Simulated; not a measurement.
**Mixing energy, order and entropy in VMo**

All numbers below come from an electronic-structure code, DFT PBE, scalar-relativistic, plane waves, PAW.

Plane waves to 420 eV, a k mesh through Γ of 6×6×6 on the computed 16-atom cell and Gaussian smearing (0.10 eV); no spin polarisation.

Cells of 16 atoms on a bcc lattice, 8 V, 8 Mo, each occupation relaxed without symmetry on a coarser mesh and computed once more. α is the first-shell Warren–Cowley parameter of unlike pairs (negative: unlike neighbours in excess, 0: random). ΔH counts from the elements in their standard crystals. 1 further cell, whose relaxation didn't end, left large forces or left the lattice, is left out.

```tsv
cell	α	ΔH (meV/atom)	V (Å³/atom)	rms shift from sites (Å)
1	0.00	-100	14.54	0.02
2	0.00	-97	14.55	0.02
```

Question: Weigh the mixing energy against the ideal entropy.

Answer: Ideal mixing gives S = −k_B Σ x ln x = 0.693 k_B per atom (5.8 J/(mol K)), worth 60 meV/atom at 1000 K. The cell nearest to random, 1, has ΔH = -100 meV/atom. It is already below the pure elements, so the rivals are ordered compounds, not the elements: strong attraction usually means ordering on cooling. ΔH includes the cost of putting the elements on this lattice where they prefer another, and what the coarser relaxation leaves, which can only raise it; vibrational entropy is left out.

The final mesh leaves forces up to 0.04 eV/Å and stresses up to 0.2 GPa.

Cost: 5 runs of about 47 core-minutes in all (earlier runs that led there not counted), on Intel Xeon Processor @ 2.50GHz (Skylake/Cascade Lake) (shared hosts).